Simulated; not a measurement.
Job for the program: R-r2SCAN/def2-TZVPPD on CH5N (SMILES CN). Files ending in .json are basis or fitting sets from the Basis Set Exchange.

Input:
```yaml
crystal:
  periodic: [false, false, false]
  atoms:
    - {symbol: C, position_ang: [-0.03222210, -0.68712023, 3.63763162]}
    - {symbol: N, position_ang: [0.17602359, 0.70505111, 3.22945393]}
    - {symbol: H, position_ang: [0.50856537, -1.33967318, 2.95190580]}
    - {symbol: H, position_ang: [-1.09254270, -0.92931948, 3.55153124]}
    - {symbol: H, position_ang: [0.28635991, -0.91652906, 4.66214022]}
    - {symbol: H, position_ang: [1.15350248, 0.95817660, 3.31386143]}
    - {symbol: H, position_ang: [-0.34753208, 1.33930874, 3.82043991]}
basis:
  gaussian:
    orbitals: def2-TZVPPD.json
hamiltonian:
  xc: {name: r2SCAN}
scf: {lower_state_search: off}
```

The log:

```
WARN dft: RAYON_NUM_THREADS=2 ignored (pool sized by the plan → 2); use --threads N
Functional definition: r2SCAN
these checks for a lower state are left out or cut short: stability, starts, cluster_reference, orbital_swaps, neighbouring_geometries, increment
integrals: 0.04 GiB planned
648 factors; their error is unknown
mean field: 0.51 GiB planned
mean field evaluation 1: about -2599.5070 eV, gradient 6.3e1 eV
mean field evaluation 2: about -2586.7469 eV, gradient 9.5e1 eV
mean field evaluation 4: about -2607.7958 eV, gradient 5.7e0 eV
mean field evaluation 8: about -2607.8662 eV, gradient 2.5e-2 eV
mean field evaluation 16: about -2607.8440 eV, gradient 1.5e-5 eV
mean field -2607.84400826 eV, -95.8364996434 hartree, gradient 4.8e-6 eV, S^2 0.000000; 0 other end points of the search recorded, 0 dependent functions left out
reference -2607.84401835 eV, -95.8365000142 hartree; 9, 9 occupied and 150, 150 virtual orbitals, 648 factors
Total energy: -2607.84401835 eV, -95.8365000142 hartree
Checks for a lower state left out: stability, starts, cluster_reference, orbital_swaps, neighbouring_geometries, increment
```

The calculation finished and met its thresholds.

Cost: roughly 2.6 core-seconds.
